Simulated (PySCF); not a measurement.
Gas-phase reaction: 2 Al(CH3)3 → 2 AlH + C4H8 (1-butene) + 2 CH4

Method: PySCF energies plus ideal-gas RRHO corrections (1 bar). † marks an energy on the PBE0/def2-TZVP geometry and frequencies; other levels use their own. MP2 and CCSD(T) freeze the core. 6-31G* has spherical d functions here. All species are closed-shell singlets. MP2 isn't extrapolated to the basis-set limit. CCSD(T) isn't extrapolated to the basis-set limit.

HF/6-31G* gives ΔH°(298 K) = 360 kJ.

Task: What do MP2/def2-SVP†, MP2/def2-TZVPP†, CCSD(T)/def2-SVP† give?

Result: MP2/def2-SVP†: 456 kJ; MP2/def2-TZVPP†: 504 kJ; CCSD(T)/def2-SVP†: 397 kJ. For scale, ΔH°(298 K) is 360 kJ at this level, 475 kJ at ωB97M-V/def2-TZVP†, and runs from 360 to 542 kJ over the 18 levels computed († marks an energy on the PBE0/def2-TZVP geometry).
